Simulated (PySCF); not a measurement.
Molecule: SMILES C(=C/C)/C(F)F, C$_{4}$H$_{6}$F$_{2}$.

Bonds (- single, = double, # triple, : aromatic): C1-C2 1.492 Å, C2=C3 1.336 Å, C3-C4 1.498 Å, C4-F5 1.359 Å, C4-F6 1.352 Å. C1 carries H7, H8, H9; C2 carries H10; C3 carries H11; C4 carries H12. Stereochemistry as in C/C=C\C(F)F.

Geometry PBE0-D3(BJ)/def2-SVP throughout; GIAO in PySCF 2.14.0 with density-fitted response routines, gas phase, one conformer, non-relativistic; equivalent atoms averaged; functional PBE0.

For orientation, aug-cc-pVDZ gives these absolute shieldings σ: C2 58.2, C3 67.2, C4 84.1, C1 178.6, F5/F6 312.8, H12 24.78, H10 25.14, H11 25.47, H7/H8/H9 29.46 ppm.

A run gave: C2 45.4, C3 52.3, C4 66.8, C1 174.1, F5/F6 323.5, H12 25.86, H10 26.67, H11 27.07, H7/H8/H9 30.79 ppm (absolute shieldings σ).

Question: Which basis set was used in that run?
A. cc-pVDZ
B. IGLO-III
C. pcSseg-0
D. cc-pVTZ
E. def2-SVP

Answer: C. H11 tells them apart best: pcSseg-0 gives 27.07, IGLO-III gives 25.51, cc-pVDZ gives 25.73, def2-SVP gives 25.85, cc-pVTZ gives 25.47 ppm.

Timing: 6 timed runs behind this (inputs of 12 atoms) took 4.6 to 29 s of wall time each (median 13 s), on one thread of Arm Neoverse V1. For example: PBE0/pcSseg-0 NMR shielding, 4.6 s; PBE0/IGLO-III NMR shielding, 29 s. This isn't a like-for-like benchmark. The hosts were shared, so the times are rough.
